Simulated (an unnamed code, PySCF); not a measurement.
Wanted: the gas-phase enthalpy of formation of [SiH3]c1ccsc1 at 298 K. Reaction (SMILES): [SiH3]c1ccsc1 [thiophen-3-ylsilane] + 5 C (CH4) + S (H2S) -> 2 C=C (C2H4) [ethene] + CC (C2H6) + 2 CS (CH4S) [methanethiol] + C[SiH3] [methylsilane]; bond separation energy.

Structures are relaxed separately at B3LYP-D3(BJ)/def2-TZVP in the unnamed code. Valence correlation only, unless marked. Open shells are spin-unrestricted. No spin-orbit coupling. Non-relativistic. CBS(X,Y): correlation extrapolated as X^-3; Hartree-Fock from the larger set. The bracket is a focal-point correction in the basis named. Unstable Hartree-Fock reference: [SiH3]c1ccsc1. Thermal terms are rigid-rotor harmonic-oscillator values from B3LYP-D3(BJ) frequencies (PySCF) at 298.15 K and 1 atm. 1 Eh = 627.5095 kcal/mol. PBE is always shown; the other two functionals were drawn at random. The atomisation route leaves out scalar relativity and anharmonic zero-point terms, the atoms' spin-orbit terms, and in the frozen-core level the core correlation. Atomic data: G2/97 table in ASE, which holds older values for B and Si.

Tabulated enthalpies of formation of the partners: C (CH4) -17.8 kcal/mol, ATcT 1.112; C=C (C2H4) 12.6 kcal/mol, ATcT 1.112; CC (C2H6) -20.0 kcal/mol, ATcT 1.112; CS (CH4S) -5.5 kcal/mol, G2/97 table; C[SiH3] -7.0 kcal/mol, G2/97 table; S (H2S) -4.9 kcal/mol, G2/97 table. G2/97 and CRC values are older and not checked against later work.

```csv
level,computed ΔH of the reaction (kcal/mol),ΔHf by atomisation and measured atoms (kcal/mol)
PBE/def2-TZVPD (unnamed code),48.2,8.4
PBE0-D4/def2-TZVPD (unnamed code + dftd4),47.9,20.8
wB97X-V/def2-TZVPD (unnamed code),43.3,31.3
"RI-MP2/CBS(cc-pV(T+d)Z,cc-pV(Q+d)Z)+[CCSD(T)-MP2]/cc-pV(T+d)Z (unnamed code)",45.5,35.3
```

Question: Derive ΔHf from the reaction at each level, and compare how far the levels part by the two routes.

Answer: 
The partners sum to 81.1 kcal/mol (products minus other reactants), so ΔHf = (81.1 - ΔH):
- PBE/def2-TZVPD: 32.9
- PBE0-D4/def2-TZVPD: 33.2
- wB97X-V/def2-TZVPD: 37.8
- RI-MP2/CBS(cc-pV(T+d)Z,cc-pV(Q+d)Z)+[CCSD(T)-MP2]/cc-pV(T+d)Z: 35.6
All levels span 4.9 kcal/mol by the reaction and 26.9 by atomisation; without PBE they span 4.6 and 14.5. The target has no sound value in the tables used.
